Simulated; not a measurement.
Highest harmonic wavenumber: PBE against CCSD(T) for 6 species with O–H bonds (cm⁻¹; each level at its own relaxed geometries; where no basis is named, def2-TZVP; correlated levels with the program's default frozen cores; DFT functionals carry a dispersion term only where D3 is named; B3LYP without a tag has the VWN-RPA local term).

```tsv
species	quantity	PBE
water, singlet	highest mode	3800
hydronium, singlet	highest mode	3567
Li(OH), singlet	highest mode	3893
K(OH), singlet	highest mode	3787
[H3O2]+, singlet	highest mode	3493
hydrogen peroxide, singlet	highest mode	3632
```

### Question
In which direction, and by how much, should these PBE values differ from CCSD(T)?

### Answer
Over these rows PBE lies above CCSD(T) in 0 and below it in 6. Mean signed difference -113.7 cm⁻¹ (median -113.0), mean absolute 113.7 cm⁻¹. Range: -129 (hydrogen peroxide, singlet) to -95 (K(OH), singlet); nearest: K(OH), singlet.

```tsv
species	quantity	PBE	B3LYP/6-31G*	CCSD(T)	PBE − CCSD(T)
hydrogen peroxide, singlet	highest mode	3632	3709	3760	-129
[H3O2]+, singlet	highest mode	3493	3570	3622	-128
hydronium, singlet	highest mode	3567	3610	3681	-114
water, singlet	highest mode	3800	3849	3912	-112
Li(OH), singlet	highest mode	3893	3924	3997	-104
K(OH), singlet	highest mode	3787	3812	3881	-95
```

Modes are matched by rank, not by symmetry. CCSD(T) is a level with limits of its own, so these are differences from it and not errors. Atoms up to krypton are treated without relativity. How the rows were picked: each rests on the lowest structure that CCSD(T) found for a species, here main-group singlets alone with hydrogen on one element at most, and only if it has the bonds drawn (isomer and cluster sets apart). 7 such values of this class stand on points that pass the checks (modes over 15 cm⁻¹, clear bonding, no singlet with degenerate open orbitals and, where defined, T1 under 0.022 for singlets or 0.03 for open shells and <S²> within 0.1 of the pure value); d metals and atoms beyond krypton are not taken. For 6 of them PBE reaches like points (same bonds, angles within 12°, torsions within 30°, angle sums at three-coordinate atoms within 8°) that pass too; the other 1 are left out, so the spread may be understated. All of them are shown. Differences are taken before rounding.
